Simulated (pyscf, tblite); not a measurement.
**Routes from H₃Si–GeH₃ (SMILES [SiH3][GeH3])**

Candidate steps break at most two bonds and form at most two. Each was searched with GFN2-xTB (tblite) first. Single points on ωB97X-D3(BJ)/def2-SVP structures (PySCF, gas phase). Energies: ωB97M-D3(BJ)/def2-TZVP, kJ/mol, from the reactant's lowest minimum found, singlet surface; ΔG‡ with ideal gas, 1 atm, RRHO with modes under 100 cm⁻¹ raised to 100, one conformer, R ln 2 for chiral ones without a mode under 150 cm⁻¹.

```json
[
 {"products": "GeH₂ [singlet] + SiH₄", "type": "1,1-elimination", "ΔE‡": "161.4", "ΔE": "+170.4", "ΔG‡ 298 K": "–", "ΔG‡ 900 K": "–", "ν‡ (cm⁻¹)": "436i"},
 {"products": "H₂Si=GeH₂ + H₂", "type": "elimination", "ΔE‡": "326.9", "ΔE": "+211.8", "ΔG‡ 298 K": "316.5", "ΔG‡ 900 K": "316.9", "ν‡ (cm⁻¹)": "748i"}
]
```

A dash marks a saddle under its separated products, where this table gives no free-energy barrier. Row 1: On the product side the descent ends in an adduct with a Ge–Si contact, 46.6 kJ/mol under the separated species and 15.2 kJ/mol under the saddle at ωB97X-D3(BJ)/def2-TZVP. 

Candidates for which no direct saddle was found, with how the search ended (this doesn't prove that none exists):
- H₃Si–GeH: + H₂: search ended on a saddle between other species
- :HSi–GeH₃ + H₂: search ended without exactly one imaginary mode

Plain bond fissions and candidates not yet searched are not listed, and one of them may be faster. Each barrier is that of the saddle found; lower ones may exist. Elements up to Kr have no core potential and no relativistic terms here.
